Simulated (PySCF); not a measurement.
Compound: N-cyanomethanimine, C₂H₂N₂.
SMILES: `C=NC#N`

The closed-shell ground state was solved at several levels (PySCF, density fitting, gas phase, non-relativistic). Isolated species at its PBE0-D3(BJ)/def2-TZVP geometry, gas phase.

```csv
level,basis functions,HOMO (eV),LUMO (eV),gap (eV),dipole (D)
PBE0/pcSseg-2,172,-8.61,-2.56,6.05,4.56
wB97X-D/pcSseg-2,172,-10.48,-0.72,9.76,4.64
KT3/pcSseg-2,172,-7.33,-3.51,3.82,4.32
```

Q: What might B97-2/pcSseg-2 (172 basis functions) give for the same quantities?

A: HOMO -8.34 eV, LUMO -2.62 eV, gap 5.72 eV, dipole 4.55 D.

Q: Over all these levels, which gives the widest orbital gap and which the narrowest?

A: wB97X-D/pcSseg-2 (range-separated hybrid) has the widest, 9.76 eV, and KT3/pcSseg-2 (GGA) the narrowest, 3.82 eV. From the narrowest to the widest the HOMO moves by -3.15 eV and the LUMO by +2.79 eV.

Q: In the pcSseg-2 basis, how does the gap go with the fixed share of exact exchange?

A: KT3 (0 %) 3.82 eV; B97-2 (21 %) 5.72 eV; PBE0 (25 %) 6.05 eV. Each rise in the share widens the gap here.

Q: How far do the dipole and the HOMO energy spread over the levels?

A: The dipole runs from 4.32 to 4.64 D (mean 4.52 D) and the HOMO from -10.48 to -7.33 eV.

Wall time of the runs with 6 atoms in the input: B97-2/pcSseg-2 NMR shielding, 12 s; PBE0/pcSseg-2 NMR shielding, 16 s; KT3/pcSseg-2 NMR shielding, 19 s; wB97X-D/pcSseg-2 NMR shielding, 19 s. They ran on one thread of Arm Neoverse N1. This isn't a like-for-like benchmark. The hosts were shared, so the times are rough.
